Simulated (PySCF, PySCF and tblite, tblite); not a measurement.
# C₄H₈N₂: a scan of pyramidal angle, part 3 of 4

PySCF and tblite. Atoms count from 0. The steps go on from the part before.

## (13) Shieldings, coordinate held at 38: CAM-B3LYP/pcSseg-1

Job settings and geometry (Å):

```
{"job": {"kind": "nmr", "xc": "CAM-B3LYP", "basis": "pcSseg-1", "every": 1, "grid": 0, "pop": false}, "charge": 0, "multiplicity": 1}
C      2.253921    -0.034494    -0.189697
N      1.050150     0.627965    -0.599885
C     -0.060410     0.305389    -0.130740
C     -0.630014    -0.678695     0.873097
N     -1.932084    -0.008537     0.730264
C     -1.443768     0.830362    -0.375945
H      2.097622    -0.832845     0.544797
H      2.729044    -0.446311    -1.080818
H      2.925463     0.716509     0.227402
H     -0.239401    -0.612084     1.891595
H     -0.587706    -1.721681     0.539971
H     -2.710520    -0.616340     0.505872
H     -1.832443     0.590027    -1.370924
H     -1.586086     1.896858    -0.189187
```

Log:

```text
final grid: 11432 points
cycle   1  E = -266.4155414461  dE =  1.015e+00  |g| = 4.200e-01  |ddm| = 3.293e+00
cycle   2  E = -266.4061080283  dE =  9.433e-03  |g| = 5.141e-01  |ddm| = 8.273e-01
cycle   3  E = -266.4581917943  dE = -5.208e-02  |g| = 7.161e-02  |ddm| = 4.252e-01
cycle   4  E = -266.4591103630  dE = -9.186e-04  |g| = 3.611e-02  |ddm| = 7.059e-02
cycle   5  E = -266.4593769585  dE = -2.666e-04  |g| = 8.304e-03  |ddm| = 3.453e-02
cycle   6  E = -266.4593932267  dE = -1.627e-05  |g| = 2.433e-03  |ddm| = 9.789e-03
cycle   7  E = -266.4593947249  dE = -1.498e-06  |g| = 7.100e-04  |ddm| = 3.362e-03
cycle   8  E = -266.4593949234  dE = -1.985e-07  |g| = 1.883e-04  |ddm| = 1.640e-03
cycle   9  E = -266.4593949349  dE = -1.155e-08  |g| = 4.978e-05  |ddm| = 4.118e-04
cycle  10  E = -266.4593949357  dE = -7.982e-10  |g| = 1.710e-05  |ddm| = 8.946e-05
converged SCF energy = -266.4593949357

GIAO shielding tensors (ppm)
atom      isotropic    diamagn.    paramagn.     s11        s22        s33       span
  0 C      142.808     246.635    -103.827    121.210    131.736    175.478     54.268
  1 N      -93.347     328.852    -422.199   -443.005    -97.257    260.221    703.226
  2 C       11.506     252.102    -240.596    -88.748     16.700    106.567    195.315
  3 C      124.575     250.766    -126.190     94.657    124.134    154.935     60.278
  4 N      247.586     321.973     -74.388    206.554    266.809    269.394     62.840
  5 C      119.498     248.521    -129.023     83.256    121.965    153.275     70.019
  6 H       28.766      30.982      -2.217     25.425     28.851     32.022      6.598
  7 H       28.150      28.885      -0.736     25.302     26.628     32.518      7.216
  8 H       28.134      28.628      -0.493     25.267     26.457     32.678      7.410
  9 H       27.296      30.340      -3.044     22.886     27.143     31.858      8.972
 10 H       27.349      31.335      -3.986     23.742     27.148     31.157      7.415
 11 H       31.183      31.778      -0.595     24.265     29.792     39.491     15.226
 12 H       27.311      30.211      -2.900     24.248     26.449     31.235      6.987
 13 H       27.357      29.082      -1.725     23.537     26.386     32.148      8.611
```

Run time: 8.1 s. Hardware: 1 thread of Arm Neoverse V2, shared host; peak memory 0.71 GiB.

This run: HOMO -7.98 eV, LUMO 1.22 eV; dipole 1.98 D.

The input is unsound on purpose (integration grid far too coarse), so these values are not to be used.

## (14) Couplings, coordinate held at -46.3: B3LYP/pcJ-1+6-31G*

Job settings and geometry (Å):

```
{"job": {"kind": "j", "xc": "B3LYP", "basis": {"default": "6-31G*", "H": "pcJ-1", "N": "pcJ-1"}, "nuclei": ["H", "N"], "every": 2, "pop": false}, "charge": 0, "multiplicity": 1}
C      2.241214     0.016299    -0.122076
N      1.034916     0.656368    -0.558587
C     -0.084251     0.255078    -0.177819
C     -0.662363    -0.817514     0.715051
N     -2.042581    -0.331895     0.407570
C     -1.469915     0.727307    -0.477827
H      2.083131    -0.790437     0.603513
H      2.745408    -0.382049    -1.003333
H      2.886632     0.779758     0.313500
H     -0.371631    -0.773431     1.767155
H     -0.513529    -1.836872     0.348864
H     -2.354737     0.151073     1.246823
H     -1.771085     0.582024    -1.517757
H     -1.691824     1.756786    -0.192820
```

Log:

```text
coarse grid: 11432 points
cycle   1  E = -266.6605884259  dE =  7.748e-01  |g| = 4.427e-01  |ddm| = 3.206e+00
cycle   2  E = -266.6151234104  dE =  4.547e-02  |g| = 6.494e-01  |ddm| = 1.076e+00
cycle   3  E = -266.7048309968  dE = -8.971e-02  |g| = 1.430e-01  |ddm| = 6.128e-01
cycle   4  E = -266.7088046798  dE = -3.974e-03  |g| = 5.354e-02  |ddm| = 1.432e-01
cycle   5  E = -266.7094072404  dE = -6.026e-04  |g| = 1.171e-02  |ddm| = 4.995e-02
cycle   6  E = -266.7094298757  dE = -2.264e-05  |g| = 5.140e-03  |ddm| = 1.221e-02
cycle   7  E = -266.7094354278  dE = -5.552e-06  |g| = 3.523e-04  |ddm| = 4.151e-03
final grid: 109792 points
cycle   8  E = -266.6909415353  dE = -4.534e-05  |g| = 6.353e-03  |ddm| = 2.622e-02
cycle   9  E = -266.6909387296  dE =  2.806e-06  |g| = 7.168e-03  |ddm| = 1.232e-02
cycle  10  E = -266.6909517123  dE = -1.298e-05  |g| = 8.840e-04  |ddm| = 6.682e-03
cycle  11  E = -266.6909518148  dE = -1.025e-07  |g| = 5.491e-04  |ddm| = 1.031e-03
cycle  12  E = -266.6909518785  dE = -6.378e-08  |g| = 6.080e-05  |ddm| = 4.111e-04
cycle  13  E = -266.6909518792  dE = -6.324e-10  |g| = 2.639e-05  |ddm| = 5.872e-05
converged SCF energy = -266.6909518792

Indirect spin-spin couplings (Hz)
  i      j    bonds     total        FC       PSO       DSO        SD
  1 N    4 N    3     -0.153    -0.081    -0.054    -0.018     0.001
  1 N    6 H    2      0.699     0.532     0.034     0.123     0.010
  1 N    7 H    2      0.035    -0.018     0.021     0.055    -0.023
  1 N    8 H    2     -0.508    -0.628     0.086     0.055    -0.021
  1 N    9 H    3     -1.969    -2.051     0.002     0.106    -0.026
  1 N   10 H    3     -1.877    -1.920    -0.020     0.109    -0.046
  1 N   11 H    4      0.283     0.053     0.016     0.170     0.044
  1 N   12 H    3     -1.211    -1.358     0.100     0.067    -0.019
  1 N   13 H    3     -1.072    -1.235     0.110     0.061    -0.009
  4 N    9 H    2     -0.137     0.063    -0.298     0.118    -0.019
  4 N   10 H    2     -6.661    -6.519    -0.224     0.065     0.019
  4 N   11 H    1    -56.095   -52.930    -2.715    -0.316    -0.133
  4 N   12 H    2     -6.994    -6.858    -0.224     0.070     0.018
  4 N   13 H    2      0.022     0.216    -0.302     0.124    -0.016
  6 H    7 H    2    -11.424   -10.732     1.911    -2.603         -
  6 H    8 H    2    -10.232    -9.525     1.925    -2.632         -
  6 H    9 H    5      0.223    -0.152    -1.105     1.479         -
  6 H   10 H    5      0.457     0.159    -0.900     1.198         -
  6 H   11 H    6     -0.172    -0.000     0.581    -0.753         -
  6 H   12 H    5     -0.269     0.053     0.816    -1.138         -
  6 H   13 H    5     -0.203     0.121     0.810    -1.134         -
  7 H    8 H    2    -20.010   -19.352     1.993    -2.651         -
  7 H    9 H    5      2.541     2.856     0.740    -1.055         -
  7 H   10 H    5      3.817     3.923     0.131    -0.237         -
  7 H   11 H    6     -0.505    -0.216     0.993    -1.281         -
  7 H   12 H    5      4.466     4.640     0.495    -0.669         -
  7 H   13 H    5      4.006     4.305     0.912    -1.211         -
  8 H    9 H    5      3.053     3.196     0.234    -0.377         -
  8 H   10 H    5      2.113     2.452     0.816    -1.155         -
  8 H   11 H    6     -0.491    -0.267     0.640    -0.864         -
  8 H   12 H    5      3.567     3.865     0.918    -1.216         -
  8 H   13 H    5      3.312     3.497     0.532    -0.716         -
  9 H   10 H    2    -17.914   -17.416     1.733    -2.230         -
  9 H   11 H    3     12.235    12.067    -0.330     0.498         -
  9 H   12 H    4     -6.237    -5.461     1.710    -2.485         -
  9 H   13 H    4     -0.508    -0.066     0.853    -1.295         -
 10 H   11 H    3      8.175     8.652     2.505    -2.982         -
 10 H   12 H    4     -2.938    -2.589     0.644    -0.993         -
 10 H   13 H    4     -6.210    -5.434     1.711    -2.487         -
 11 H   12 H    3      8.492     8.976     2.532    -3.016         -
 11 H   13 H    3     12.276    12.125    -0.284     0.434         -
 12 H   13 H    2    -19.099   -18.586     1.764    -2.277         -
```

It took 23 s on 1 thread of Arm Neoverse V2, shared host; peak memory 0.88 GiB.

This run: HOMO -6.55 eV, LUMO -0.12 eV; dipole 1.79 D.

## (15) Couplings, coordinate held at 0: B3LYP/pcJ-1+6-31G*

Job settings and geometry (Å):

```
{"job": {"kind": "j", "xc": "B3LYP", "basis": {"default": "6-31G*", "H": "pcJ-1", "N": "pcJ-1"}, "nuclei": ["H", "N"], "every": 2, "pop": false}, "charge": 0, "multiplicity": 1}
C      2.257945    -0.023203    -0.180320
N      1.051923     0.628170    -0.602855
C     -0.061294     0.286321    -0.156683
C     -0.625753    -0.733163     0.822442
N     -1.915112    -0.176743     0.517903
C     -1.448067     0.804010    -0.424463
H      2.101250    -0.820198     0.555271
H      2.744045    -0.434860    -1.065423
H      2.918845     0.736329     0.239088
H     -0.290725    -0.609874     1.862096
H     -0.482339    -1.782814     0.528030
H     -2.828601    -0.397516     0.849614
H     -1.791766     0.671370    -1.459105
H     -1.602244     1.853403    -0.139493
```

Log:

```text
coarse grid: 11432 points
cycle   1  E = -266.6539088116  dE =  8.667e-01  |g| = 4.512e-01  |ddm| = 3.239e+00
cycle   2  E = -266.6067494934  dE =  4.716e-02  |g| = 6.632e-01  |ddm| = 1.020e+00
cycle   3  E = -266.7002208580  dE = -9.347e-02  |g| = 1.248e-01  |ddm| = 5.871e-01
cycle   4  E = -266.7030482963  dE = -2.827e-03  |g| = 5.552e-02  |ddm| = 1.268e-01
cycle   5  E = -266.7036887652  dE = -6.405e-04  |g| = 1.247e-02  |ddm| = 5.129e-02
cycle   6  E = -266.7037189503  dE = -3.019e-05  |g| = 3.708e-03  |ddm| = 1.177e-02
cycle   7  E = -266.7037217264  dE = -2.776e-06  |g| = 2.736e-04  |ddm| = 2.820e-03
final grid: 109792 points
cycle   8  E = -266.6848434191  dE = -4.365e-05  |g| = 6.118e-03  |ddm| = 2.657e-02
cycle   9  E = -266.6848401875  dE =  3.232e-06  |g| = 7.150e-03  |ddm| = 1.210e-02
cycle  10  E = -266.6848528029  dE = -1.262e-05  |g| = 9.673e-04  |ddm| = 6.616e-03
cycle  11  E = -266.6848529437  dE = -1.409e-07  |g| = 5.030e-04  |ddm| = 1.067e-03
cycle  12  E = -266.6848529950  dE = -5.131e-08  |g| = 1.201e-04  |ddm| = 3.989e-04
cycle  13  E = -266.6848529978  dE = -2.769e-09  |g| = 2.294e-05  |ddm| = 8.376e-05
cycle  14  E = -266.6848529979  dE = -1.065e-10  |g| = 2.637e-06  |ddm| = 2.087e-05
converged SCF energy = -266.6848529979

Indirect spin-spin couplings (Hz)
  i      j    bonds     total        FC       PSO       DSO        SD
  1 N    4 N    3      1.951     1.989     0.005    -0.018    -0.026
  1 N    6 H    2      0.674     0.515     0.027     0.122     0.011
  1 N    7 H    2     -0.205    -0.282     0.045     0.055    -0.022
  1 N    8 H    2     -0.326    -0.410     0.050     0.054    -0.021
  1 N    9 H    3     -1.634    -1.711    -0.007     0.103    -0.020
  1 N   10 H    3     -1.644    -1.714    -0.011     0.104    -0.023
  1 N   11 H    4     -2.146    -2.378    -0.051     0.233     0.050
  1 N   12 H    3     -0.871    -1.033     0.102     0.062    -0.002
  1 N   13 H    3     -0.880    -1.039     0.103     0.059    -0.002
  4 N    9 H    2     -0.914    -0.822    -0.196     0.096     0.008
  4 N   10 H    2     -0.908    -0.816    -0.197     0.096     0.009
  4 N   11 H    1   -108.750  -105.485    -2.372    -0.409    -0.485
  4 N   12 H    2     -0.937    -0.857    -0.190     0.101     0.009
  4 N   13 H    2     -0.961    -0.880    -0.191     0.102     0.008
  6 H    7 H    2    -10.911   -10.212     1.918    -2.617         -
  6 H    8 H    2    -10.735   -10.033     1.920    -2.622         -
  6 H    9 H    5      0.307    -0.055    -1.050     1.412         -
  6 H   10 H    5      0.325    -0.020    -1.004     1.349         -
  6 H   11 H    6     -0.210    -0.055     1.004    -1.159         -
  6 H   12 H    5     -0.260     0.062     0.815    -1.136         -
  6 H   13 H    5     -0.251     0.068     0.809    -1.129         -
  7 H    8 H    2    -19.856   -19.199     1.994    -2.650         -
  7 H    9 H    5      1.770     2.088     0.772    -1.090         -
  7 H   10 H    5      2.672     2.789     0.172    -0.289         -
  7 H   11 H    6     -0.372    -0.137     1.078    -1.313         -
  7 H   12 H    5      3.113     3.290     0.511    -0.687         -
  7 H   13 H    5      3.053     3.344     0.911    -1.202         -
  8 H    9 H    5      2.628     2.748     0.177    -0.297         -
  8 H   10 H    5      1.760     2.082     0.785    -1.107         -
  8 H   11 H    6     -0.359    -0.125     1.073    -1.307         -
  8 H   12 H    5      3.031     3.323     0.911    -1.203         -
  8 H   13 H    5      3.023     3.196     0.504    -0.677         -
  9 H   10 H    2    -12.999   -12.538     1.693    -2.154         -
  9 H   11 H    3     -1.992    -1.777     1.660    -1.875         -
  9 H   12 H    4     -5.528    -4.779     1.723    -2.472         -
  9 H   13 H    4     -4.822    -4.424     0.782    -1.180         -
 10 H   11 H    3     -2.030    -1.814     1.675    -1.891         -
 10 H   12 H    4     -4.928    -4.539     0.759    -1.148         -
 10 H   13 H    4     -5.527    -4.778     1.722    -2.472         -
 11 H   12 H    3     -2.079    -1.850     1.692    -1.922         -
 11 H   13 H    3     -2.061    -1.832     1.685    -1.914         -
 12 H   13 H    2    -14.188   -13.708     1.729    -2.209         -
```

Wall time 24 s (1 thread of Arm Neoverse V2, shared host); peak memory 0.96 GiB.

Key values: HOMO -5.64 eV, LUMO 0.14 eV; dipole 1.76 D.

[end of part 3 of 4]
